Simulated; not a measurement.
A first try at a single point in a Gaussian basis of C4H5O2, SMILES O=C1C[CH]OC1, using the DFT code, driven from Python.

Script `run_energy.py`:
```python
import json

import dft as az

params = {
    'basis_set': 'def2-SVP',
    'xc': 'pbe0',
}


def main() -> None:
    geometry_ang = [
        ('O', (0.0356, 2.1442, -0.2404)),
        ('C', (-0.0251, 0.9293, -0.1372)),
        ('C', (1.1283, 0.0626, 0.0583)),
        ('C', (0.476, -1.3064, -0.0207)),
        ('O', (-0.9344, -1.1911, 0.0671)),
        ('C', (-1.273, 0.1529, -0.1917)),
        ('H', (1.8698, 0.1889, -0.7581)),
        ('H', (1.5836, 0.2424, 1.056)),
        ('H', (0.8562, -1.9761, 0.7798)),
        ('H', (-1.9807, 0.5133, 0.5843)),
        ('H', (-1.7364, 0.24, -1.1974)),
    ]
    system = az.Crystal.molecule()
    for symbol, xyz in geometry_ang:
        system = system.atom(symbol, xyz)

    job = (
        system.calculation()
        .basis(gaussian=params['basis_set'])
        .functional(params['xc'])
        .spin('collinear', total=1)
    )
    result = job.run()
    r = result.report()

    for key in ('converged', 'free_energy_ev', 'reference_energy_ev', 'n_frozen', 'n_occupied', 'n_virtual'):
        print(f'{key:22s} {r[key]}')
    with open('c4h5o2.json', 'w') as handle:
        json.dump({k: r[k] for k in ('free_energy_ev', 'reference_energy_ev', 'n_occupied', 'n_virtual')}, handle, indent=1)


if __name__ == '__main__':
    main()
```

```console
$ python run_energy.py
Traceback (most recent call last):
  File "run_energy.py", line 45, in <module>
    main()
    ~~~~^^
  File "run_energy.py", line 36, in main
    r = result.report()
TypeError: 'dict' object is not callable
```

What is wrong, and how is it mended?

The fault: report is a dict, not a method. Mended:

```diff
--- before
+++ after
@@ -35,3 +35,3 @@
     result = job.run()
-    r = result.report()
+    r = result.report
```

With that change:

Output of `python run_energy.py`:
```text
converged              True
free_energy_ev         -8305.549265854967
reference_energy_ev    -8305.549265854967
n_frozen               0
n_occupied             [23, 22]
n_virtual              [86, 87]
```

It writes `c4h5o2.json`:
```json
{
 "free_energy_ev": -8305.549265854967,
 "reference_energy_ev": -8305.549265854967,
 "n_occupied": [
  23,
  22
 ],
 "n_virtual": [
  86,
  87
 ]
}
```

What to keep in mind:
- Total energies depend on the basis set; only differences at equal settings carry meaning.
- The geometry is a force-field or estimated start, not a minimum of this method, and the basis set is short of its limit.
- The species is open-shell (spin multiplicity 2).
- Timing: 6 s on 1 thread of Arm Neoverse V2, on a shared host, peak memory 0.33 GiB.

(Lines on the test bed's own set-up are left out of the output.)
